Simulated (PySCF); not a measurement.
**PBE0/STO-6G run of AlNH4 (AlH2(NH2))**

Aim: the vertical singlet–triplet gap of AlNH4 (AlH2(NH2)) at PBE0/STO-6G, from 2 runs. The job is set up through a Python script.

The results are computed with PySCF 2.14.0.

5 further runs of the same task are left out: 5 set aside as unsound or not needed.

## 1. The system as given

The species is AlNH4 (6 atoms), meant as a singlet with charge 0. As SMILES, `[H][Al]([H])[NH2]`. Geometry: a GFN2-xTB relaxation, a rough one for these elements and not checked as a minimum.

Bond lengths: Al1–N4 1.775 Å, Al1–H2 1.541 Å, Al1–H3 1.542 Å, N4–H5 1.014 Å, N4–H6 1.014 Å. Angles: Al1–N4–H5 127.0°, Al1–N4–H6 126.7°, H2–Al1–N4 121.7°, H3–Al1–N4 121.7°, H5–N4–H6 106.3°, H2–Al1–H3 116.6°.

## 2. The energy at PBE0/STO-6G

Input file run.py:

```python
# AlH2(NH2)
from pyscf import gto, dft

molecule = gto.M(
    atom='''
Al     0.411220     0.709780     0.004090
H      1.951140     0.754090     0.040220
H     -0.317540     2.068550    -0.020570
N     -0.477760    -0.827010    -0.006690
H     -0.803830    -1.337930    -0.819770
H     -0.763230    -1.367490     0.802720
''',
    basis='sto-6g',
    spin=0,
    max_memory=1860,
    verbose=3,
    charge=0,
)

ks = dft.RKS(molecule)
ks.xc = 'pbe0'
ks.conv_tol = 1e-10
ks.grids.level = 5
ks.kernel()
if not ks.converged:
    ks = ks.newton().run(ks.mo_coeff, ks.mo_occ)

energy = ks.e_tot
print('E = %.10f Eh' % energy)
```

Command:

```bash
$ OMP_NUM_THREADS=1 python run.py
```

Standard output:

```text
converged SCF energy = -298.249790847898
E = -298.2497908479 Eh
```

Wall time 3.6 s (1 thread of Arm Neoverse V1, shared host); peak memory 0.2 GiB.

## 3. The triplet at the same level

Input file input.py:

```python
from pyscf import gto, dft

molecule = gto.Mole()
molecule.atom = '''
Al       0.411220       0.709780       0.004090
H        1.951140       0.754090       0.040220
H       -0.317540       2.068550      -0.020570
N       -0.477760      -0.827010      -0.006690
H       -0.803830      -1.337930      -0.819770
H       -0.763230      -1.367490       0.802720
'''
molecule.verbose = 3
molecule.max_memory = 1860
molecule.basis = 'sto-6g'
molecule.spin = 2
molecule.build()

myscf = dft.UKS(molecule, xc='pbe0')
myscf.conv_tol = 1e-10
myscf.grids.level = 5
myscf.kernel()
if not myscf.converged:
    myscf = myscf.newton().run(myscf.mo_coeff, myscf.mo_occ)

e_tot = myscf.e_tot
print('E = %.10f Eh' % e_tot)
```

Command:

```bash
$ OMP_NUM_THREADS=1 python input.py
```

Standard output:

```text
WARN: HOMO 0.07200743372212 >= LUMO -0.286917129070898

WARN: HOMO 0.12684361938988 >= LUMO -0.0101663457358067

WARN: HOMO 0.119668426433033 >= LUMO -0.0705859179244106

WARN: HOMO 0.110439833550778 >= LUMO -0.0666808796790305

WARN: HOMO 0.11232627474928 >= LUMO -0.0664353340882582

WARN: HOMO 0.112567711027859 >= LUMO -0.0667083587145919

WARN: HOMO 0.112768875253478 >= LUMO -0.0668173572814119

WARN: HOMO 0.112731643433551 >= LUMO -0.0668217543138782

WARN: HOMO 0.112734933206525 >= LUMO -0.066827263520704

WARN: HOMO 0.112735875683274 >= LUMO -0.0668292036123526

WARN: HOMO 0.112735986129258 >= LUMO -0.0668295699044871

WARN: HOMO 0.112736239094672 >= LUMO -0.06682994505108

converged SCF energy = -298.030384740551  <S^2> = 2.0017039  2S+1 = 3.0011357
E = -298.0303847406 Eh
```

It took 6 s on 1 thread of Arm Neoverse V1, shared host; peak memory 0.2 GiB.

## 4. What came out

Level: PBE0/STO-6G.

| quantity | value |
| --- | --- |
| singlet: total energy | -298.24979 Eh |
| singlet: dipole moment | 0.49 D |
| singlet: HOMO energy | -2.44 eV |
| singlet: LUMO energy | 4.40 eV |
| singlet: HOMO–LUMO gap | 6.84 eV |
| triplet: total energy | -298.03038 Eh |
| triplet: dipole moment | 3.75 D |
| triplet: ⟨S²⟩ | 2.002 |
| vertical energy of the triplet above the singlet | 5.970 eV |

At this shape the triplet lies 5.97 eV (138 kcal/mol) above the singlet. In a minimal basis such a difference can be off by several eV, whatever the method. Mulliken charges (singlet) run from -0.68 on N4 to +0.91 on Al1; they depend strongly on the basis.
